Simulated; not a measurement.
One start relaxed at several levels (unnamed code in def2-TZVP; correlated levels with the program's default frozen cores; the program runs unrestricted): SiH3(Me), multiplicity 3.

```xyz
8

Si    -0.9074     0.0927    -0.0508
C      0.9683    -0.1247     0.0289
H     -1.4720    -0.8031    -1.0158
H     -1.2322     1.5320    -0.3467
H     -1.4552    -0.2288     1.2989
H      1.2572    -1.1049     0.2530
H      1.4418     0.5157     0.7555
H      1.3995     0.1211    -0.9229
```
Charge 0, spin multiplicity 3.

MP2 started from a stationary point reached with r2SCANh/def2-TZVP; CCSD(T) started from a stationary point reached with r2SCANh/def2-TZVP. Bonds are judged by distance (1.2 times the sum of covalent radii, 1.32 for bridging hydrogen, 1.5 where pieces are held stiffly; atoms across a flat four-ring of two O, N, S or halogen bridges, and doubly bridged s-block atoms, are not joined).

The multiplicity alone is fixed; the levels may sit in different spatial states.

| level | first stationary point | lowering from it (kcal/mol) | final structure | point group | C–H bonds (Å) | Si–H bonds (Å) | lowest mode (cm⁻¹) | rough cost (core-s, shared machine) |
|---|---|---|---|---|---|---|---|---|
| r2SCANh | very flat minimum (lowest mode 18 cm⁻¹; its symmetry is not resolved) | 0.0 | complex of H3Si + CH3 (closest contact H···H 3.2 Å), [CH3].[SiH3] | C1 | 1.078 | 1.482 | 18 | 300 |
| CAM-B3LYP | no bound minimum reached, the pieces drift apart | 0.0 | separated H3Si + CH3 (closest contact H···H 6.7 Å), [CH3].[SiH3] | C1 | 1.078 | 1.479 | - | 200 |
| MP2 | minimum of the loosely bound pieces | 0.0 | complex of H3Si + CH3 (closest contact H···H 3.2 Å), [CH3].[SiH3] | C1 | 1.077 | 1.477 | 27 | 200 (from a pre-relaxed start) |
| CCSD(T) | minimum of the loosely bound pieces | 0.0 | complex of H3Si + CH3 (closest contact H···H 3.1 Å), [CH3].[SiH3] | C1 | 1.081 | 1.482 | 26 | 6000 (from a pre-relaxed start) |

Which piece holds the spin is not read from the run. Distances between the pieces and their soft modes are only loosely converged.
r2SCANh: At this level the state lies 85.4 kcal/mol above the end found at multiplicity 1.
r2SCANh, CAM-B3LYP: At the end point <S²> = 2.01.
CAM-B3LYP: At this level the state lies 89.5 kcal/mol above the end found at multiplicity 1.
MP2: At this level the state lies 92.7 kcal/mol above the end found at multiplicity 1.
MP2, CCSD(T): At the end point <S²> of the reference = 2.02.
CCSD(T): At this level the state lies 89.9 kcal/mol above the end found at multiplicity 1.
